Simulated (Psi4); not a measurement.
**UB3LYP5/aug-cc-pVDZ (density fitting) run of SiHCl2 (SMILES Cl[SiH]Cl)**

What is the energy difference between two shapes of SiHCl2 at UB3LYP5/aug-cc-pVDZ (density fitting)? 

The calculation is run with Psi4 1.11.

1 further run of the same task is left out (set aside as unsound or not needed).

## Step 1: The molecule

SiHCl2: 4 atoms, total charge 0, spin state doublet. As SMILES, `Cl[SiH]Cl`. The shape is that of a PBE0-D4/def2-TZVP optimisation.

Bond lengths: Cl1–Si2 2.047 Å, Si2–Cl3 2.047 Å, Si2–H4 1.488 Å. Angles: Cl1–Si2–Cl3 110.2°, Cl1–Si2–H4 108.0°, Cl3–Si2–H4 108.0°.

## Step 2: The energy at UB3LYP5/aug-cc-pVDZ (density fitting)

File cl2hsi.json:

```json
{
  "schema_name": "qcschema_input",
  "schema_version": 1,
  "molecule": {
    "schema_name": "qcschema_molecule",
    "schema_version": 2,
    "symbols": ["Cl", "Si", "Cl", "H"],
    "geometry": [-3.11162304, 0.3359933, 1.68072242, 0.35451262, -0.78272456, 0.37794522, 0.47413228, -0.53157996, -3.4803086, 2.2831671, 0.97831121, 1.42182994],
    "molecular_charge": 0,
    "molecular_multiplicity": 2,
    "fix_symmetry": "c1",
    "fix_com": true,
    "fix_orientation": true
  },
  "driver": "energy",
  "model": {
    "method": "b3lyp5",
    "basis": "aug-cc-pVDZ"
  },
  "keywords": {
    "reference": "uks",
    "scf_type": "disk_df"
  }
}
```

The run is started by

```sh
$ psi4 --qcschema cl2hsi.json -n 1 --memory 1600MB
```

stdout:

```text
[...]
  Running in c1 symmetry.
[...]
  Nuclear repulsion =  179.837223329013995
[...]
  Multiplicity = 2
[...]
  Nalpha       = 25
  Nbeta        = 24
[...]
    Number of basis functions: 90
[...]
   @DF-UKS iter   1: -1210.36418595224154   -8.05902e-02   2.98255e-03 DIIS/ADIIS
[...]
   @DF-UKS iter   8: -1210.40960294967317   -6.50427e-08   4.26591e-07 DIIS
[...]
   @S^2 Observed:                7.518860492E-01
[...]
    Orbital Energies [Eh]
    ---------------------
    Alpha Occupied:
       1A   -101.557274     2A   -101.557268     3A    -66.228114
       4A     -9.476906     5A     -9.476898     6A     -7.237016
       7A     -7.237010     8A     -7.231331     9A     -7.231324
      10A     -7.230452    11A     -7.230445    12A     -5.366955
      13A     -3.727220    14A     -3.726301    15A     -3.723246
      16A     -0.862292    17A     -0.838747    18A     -0.548042
      19A     -0.425813    20A     -0.421022    21A     -0.381325
      22A     -0.349602    23A     -0.345587    24A     -0.336913
      25A     -0.237394
    Alpha Virtual:
[...]
  @DF-UKS Final Energy: -1210.40960294967317
   => Energetics <=
    Nuclear Repulsion Energy =            179.8372233290139945
    One-Electron Energy =               -2030.4651739920323053
    Two-Electron Energy =                 702.7251693790390163
    DFT Exchange-Correlation Energy =     -62.5068216656940052
    Empirical Dispersion Energy =           0.0000000000000000
    VV10 Nonlocal Energy =                  0.0000000000000000
    Total Energy =                      -1210.4096029496731717
[...]
 Multipole Moments:
 ------------------------------------------------------------------------------------
     Multipole            Electronic (a.u.)      Nuclear  (a.u.)        Total (a.u.)
 ------------------------------------------------------------------------------------
 L = 1.  Multiply by 2.5417464519 to convert [e a0] to [Debye]
 Dipole X            :         37.9371638          -37.5909991            0.3461647
 Dipole Y            :         13.2203879          -13.3048058           -0.0844180
 Dipole Z            :         24.1347184          -23.8799020            0.2548164
 Magnitude           :                                                    0.4380500
[...]
```

The result, in JSON:

```text
{
 "driver": "energy",
 "model": {
  "method": "b3lyp5",
  "basis": "aug-cc-pVDZ"
 },
 "success": true,
 "return_result": -1210.4096029496732,
 "properties": {
  "calcinfo_nbasis": 90,
  "calcinfo_nmo": 90,
  "calcinfo_nalpha": 25,
  "calcinfo_nbeta": 24,
  "calcinfo_natom": 4,
  "nuclear_repulsion_energy": 179.837223329014,
  "return_energy": -1210.4096029496732,
  "scf_one_electron_energy": -2030.4651739920323,
  "scf_two_electron_energy": 702.725169379039,
  "scf_xc_energy": -62.506821665694005,
  "scf_dipole_moment": [0.3461646710070525, -0.08441796423260861, 0.2548163893408706],
  "scf_total_energy": -1210.4096029496732,
  "scf_iterations": 8
 }
}
```

It took 4.8 s on 1 thread of Intel Xeon 6975P-C (Granite Rapids), shared host; peak memory 0.5 GiB.

## Step 3: The distorted shape

File job.py:

```python
import psi4

psi4.set_memory(1600000000)
psi4.set_num_threads(1)
psi4.set_output_file('cl2hsi.out', False)

mol = psi4.geometry("""
0 2
Cl    -1.604914     0.188928     0.927049
Si     0.217014    -0.495371     0.209430
Cl     0.161843    -0.358484    -1.815848
H      1.252304     0.536181     0.820532
units angstrom
symmetry c1
no_reorient
no_com
""")

options = {'basis': 'aug-cc-pVDZ', 'reference': 'uks', 'scf_type': 'disk_df'}
psi4.set_options(options)

energy_value = psi4.energy('B3LYP5')
print(f'B3LYP5 energy: {energy_value:.10f} Eh')
```

The run is started by

```sh
$ python job.py
```

cl2hsi.out:

```text
[...]
  Running in c1 symmetry.
[...]
  Nuclear repulsion =  179.774809892767905
[...]
  Multiplicity = 2
[...]
  Nalpha       = 25
  Nbeta        = 24
[...]
    Number of basis functions: 90
[...]
   @DF-UKS iter   1: -1210.36235171132034   -1.03526e-01   2.97997e-03 DIIS/ADIIS
[...]
   @DF-UKS iter   8: -1210.40711018656771   -6.97012e-08   9.82520e-07 DIIS
[...]
   @S^2 Observed:                7.523857465E-01
[...]
    Orbital Energies [Eh]
    ---------------------
    Alpha Occupied:
       1A   -101.561249     2A   -101.552262     3A    -66.234297
       4A     -9.481209     5A     -9.471495     6A     -7.241338
       7A     -7.235578     8A     -7.234710     9A     -7.231653
      10A     -7.226012    11A     -7.225020    12A     -5.371265
      13A     -3.731530    14A     -3.730627    15A     -3.727647
      16A     -0.863744    17A     -0.835426    18A     -0.543043
      19A     -0.425853    20A     -0.413474    21A     -0.382272
      22A     -0.349750    23A     -0.342177    24A     -0.333089
      25A     -0.243830
    Alpha Virtual:
[...]
  @DF-UKS Final Energy: -1210.40711018656771
   => Energetics <=
    Nuclear Repulsion Energy =            179.7748098927679052
    One-Electron Energy =               -2030.3481739378071325
    Two-Electron Energy =                 702.6543707132176451
    DFT Exchange-Correlation Energy =     -62.4881168547462167
    Empirical Dispersion Energy =           0.0000000000000000
    VV10 Nonlocal Energy =                  0.0000000000000000
    Total Energy =                      -1210.4071101865679339
[...]
 Multipole Moments:
 ------------------------------------------------------------------------------------
     Multipole            Electronic (a.u.)      Nuclear  (a.u.)        Total (a.u.)
 ------------------------------------------------------------------------------------
 L = 1.  Multiply by 2.5417464519 to convert [e a0] to [Debye]
 Dipole X            :         38.6658437          -38.2512825            0.4145612
 Dipole Y            :         17.3751533          -17.5394269           -0.1642736
 Dipole Z            :         21.6110363          -21.4616782            0.1493582
 Magnitude           :                                                    0.4702708
[...]
```

The script printed:

```text
B3LYP5 energy: -1210.4071101866 Eh
```

Run time: 5.1 s. Hardware: 1 thread of Intel Xeon 6975P-C (Granite Rapids), shared host; peak memory 0.51 GiB.

## Step 4: What came out

Level: UB3LYP5/aug-cc-pVDZ (density fitting).

| quantity | value |
| --- | --- |
| first shape: total energy | -1210.40960 Eh |
| first shape: dipole moment | 1.11 D |
| first shape: HOMO energy (highest over α and β) | -6.46 eV |
| first shape: LUMO energy (lowest over α and β) | -3.50 eV |
| first shape: ⟨S²⟩ | 0.752 |
| distorted shape: total energy | -1210.40711 Eh |
| distorted shape: dipole moment | 1.20 D |
| distorted shape: HOMO energy (highest over α and β) | -6.63 eV |
| distorted shape: LUMO energy (lowest over α and β) | -3.73 eV |
| distorted shape: ⟨S²⟩ | 0.752 |
| energy change with the atoms displaced | 0.068 eV |

With the atoms displaced the energy rises by 0.07 eV (1.6 kcal/mol). The first shape isn't relaxed at this level, so the change isn't measured from a minimum.
